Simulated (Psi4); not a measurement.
# SiH4O2 (Si(OH)2H2) at PBE0/6-311+G(d,p) (sweep point 7)

Aim: the vertical ionisation energy of SiH4O2 (Si(OH)2H2) at PBE0/6-311+G** (sweep point 7), from 2 runs. 

The calculation is run with Psi4 1.11.

4 further runs of the same task are left out: 4 set aside as unsound or not needed.

**1. The molecule**

The species is SiH4O2 (7 atoms), meant as a singlet with charge 0. As SMILES, `[H][Si]([H])(O)O`. The coordinates come from a GFN2-xTB relaxation. This is one conformer, not always the lowest.

Bond lengths: Si1–O2 1.634 Å, Si1–O4 1.617 Å, O2–H3 0.951 Å, O4–H5 0.954 Å, Si1–H6 1.456 Å, Si1–H7 1.462 Å. Angles: O2–Si1–O4 105.5°, Si1–O2–H3 120.5°, O2–Si1–H6 111.7°, O2–Si1–H7 109.2°, O4–Si1–H6 106.2°, O4–Si1–H7 110.7°, Si1–O4–H5 119.4°, H6–Si1–H7 113.2°.

**2. A single-point energy at PBE0/6-311+G(d,p) (sweep point 7)**

File h4o2si.inp:

```
memory 1600 MB

molecule {
  Si    -0.47668341     0.12033776    -0.65492238
  O     -0.37361775     0.08407392     2.43067913
  H     -1.88165699     0.24008970     3.39502526
  O      2.42674849    -0.13768545    -1.57193088
  H      3.65408782    -0.81995217    -0.44261165
  H     -1.37339626     2.53727858    -1.61577253
  H     -1.97548190    -2.02414234    -1.54046694
  units au
  symmetry c1
}

set {
  basis 6-311+G**
  reference rks
  puream true
  scf_type pk
  dft_radial_points 150
  dft_spherical_points 974
}

energy("pbe0")
```

Started as:

```bash
$ psi4 -n 1 h4o2si.inp h4o2si.out
```

h4o2si.out:

```text
[...]
  Running in c1 symmetry.
[...]
  Nuclear repulsion =  122.218765949476975
[...]
  Multiplicity = 1
[...]
  Nalpha       = 17
  Nbeta        = 17
[...]
    Number of basis functions: 98
[...]
   @RKS iter   1:  -441.87580961301819   -2.20360e-01   9.91475e-03 ADIIS/DIIS
[...]
   @RKS iter   8:  -442.19439602363616   -3.99038e-08   4.04080e-07 DIIS
[...]
    Orbital Energies [Eh]
    ---------------------
    Doubly Occupied:
       1A    -66.267871     2A    -19.210766     3A    -19.201848
       4A     -5.353276     5A     -3.689514     6A     -3.687621
       7A     -3.685463     8A     -1.057284     9A     -1.032434
      10A     -0.608733    11A     -0.551607    12A     -0.464228
      13A     -0.421700    14A     -0.386957    15A     -0.372435
      16A     -0.352478    17A     -0.312307
[...]
  @RKS Final Energy:  -442.19439602363616
   => Energetics <=
    Nuclear Repulsion Energy =            122.2187659494769747
    One-Electron Energy =                -854.2987553322842587
    Two-Electron Energy =                 319.7536320592788570
    DFT Exchange-Correlation Energy =     -29.8680387001076966
    Empirical Dispersion Energy =           0.0000000000000000
    VV10 Nonlocal Energy =                  0.0000000000000000
    Total Energy =                       -442.1943960236361590
[...]
 Multipole Moments:
 ------------------------------------------------------------------------------------
     Multipole            Electronic (a.u.)      Nuclear  (a.u.)        Total (a.u.)
 ------------------------------------------------------------------------------------
 L = 1.  Multiply by 2.5417464519 to convert [e a0] to [Debye]
 Dipole X            :          0.8318019           -1.3424591           -0.5106573
 Dipole Y            :         -0.0429208           -0.1081995           -0.1511203
 Dipole Z            :          0.4771098            0.0433563            0.5204662
 Magnitude           :                                                    0.7446430
[...]
```

Wall time 22 s (1 thread of AMD EPYC 9R14 (Zen 4), shared host); peak memory 0.92 GiB.

**3. The doublet cation at the same level**

h4o2si.inp: that of step 2 with these lines changed.

```diff
@@ -3,2 +3,3 @@
 molecule {
+  1 2
   Si    -0.47668341     0.12033776    -0.65492238
@@ -10,3 +11,3 @@
   H     -1.97548190    -2.02414234    -1.54046694
-  units au
+  units bohr
   symmetry c1
@@ -15,4 +16,3 @@
 set {
-  basis 6-311+G**
-  reference rks
+  reference uks
   puream true
@@ -21,4 +21,5 @@
   dft_spherical_points 974
+  maxiter 150
 }
 
-energy("pbe0")
+e, wfn = energy('pbe0/6-311+G**', return_wfn=True)
```

Started as:

```bash
$ psi4 -n 1 h4o2si.inp h4o2si.out
```

h4o2si.out:

```text
[...]
  Running in c1 symmetry.
[...]
  Nuclear repulsion =  122.218765949476975
[...]
  Multiplicity = 2
[...]
  Nalpha       = 17
  Nbeta        = 16
[...]
    Number of basis functions: 98
[...]
   @UKS iter   1:  -441.51640872895996    1.39041e-01   9.11506e-03 ADIIS/DIIS
[...]
   @UKS iter  12:  -441.79377646389622   -8.15561e-09   5.37530e-07 DIIS
[...]
   @S^2 Observed:                7.596685673E-01
[...]
    Orbital Energies [Eh]
    ---------------------
    Alpha Occupied:
       1A    -66.543482     2A    -19.492252     3A    -19.487205
       4A     -5.630185     5A     -3.965308     6A     -3.964146
       7A     -3.963715     8A     -1.330906     9A     -1.306198
      10A     -0.877198    11A     -0.813050    12A     -0.746376
      13A     -0.706284    14A     -0.653330    15A     -0.638364
      16A     -0.636516    17A     -0.608667
    Alpha Virtual:
      18A     -0.212701    19A     -0.192826    20A     -0.158050
      21A     -0.141631    22A     -0.108412    23A     -0.100483
      24A     -0.091170    25A     -0.061703    26A     -0.030308
[...]
  @UKS Final Energy:  -441.79377646389622
   => Energetics <=
    Nuclear Repulsion Energy =            122.2187659494769747
    One-Electron Energy =                -845.1116656986739599
    Two-Electron Energy =                 310.6924171600966815
    DFT Exchange-Correlation Energy =     -29.5932938747958829
    Empirical Dispersion Energy =           0.0000000000000000
    VV10 Nonlocal Energy =                  0.0000000000000000
    Total Energy =                       -441.7937764638962221
[...]
 Multipole Moments:
 ------------------------------------------------------------------------------------
     Multipole            Electronic (a.u.)      Nuclear  (a.u.)        Total (a.u.)
 ------------------------------------------------------------------------------------
 L = 1.  Multiply by 2.5417464519 to convert [e a0] to [Debye]
 Dipole X            :          0.3044706           -1.3424591           -1.0379885
 Dipole Y            :         -0.0456396           -0.1081995           -0.1538390
 Dipole Z            :          0.0448861            0.0433563            0.0882424
 Magnitude           :                                                    1.0530305
[...]
```

It took 47 s on 1 thread of AMD EPYC 9R14 (Zen 4), shared host; peak memory 0.92 GiB.

**4. What came out**

Level: PBE0/6-311+G** (sweep point 7).

| quantity | value |
| --- | --- |
| singlet SiH4O2: total energy | -442.19440 Eh |
| singlet SiH4O2: dipole moment | 1.89 D |
| singlet SiH4O2: HOMO energy | -8.50 eV |
| singlet SiH4O2: LUMO energy | -0.11 eV |
| singlet SiH4O2: HOMO–LUMO gap | 8.38 eV |
| doublet cation: total energy | -441.79378 Eh |
| doublet cation: HOMO energy (highest over α and β) | -15.70 eV |
| doublet cation: LUMO energy (lowest over α and β) | -13.31 eV |
| doublet cation: ⟨S²⟩ | 0.760 |
| vertical ionisation energy (to the doublet cation) | 10.901 eV |

**Reading.** Removing an electron at fixed nuclei costs 10.90 eV (251 kcal/mol). −ε(HOMO) before ionisation, 8.50 eV, is 2.40 eV below this ionisation energy.
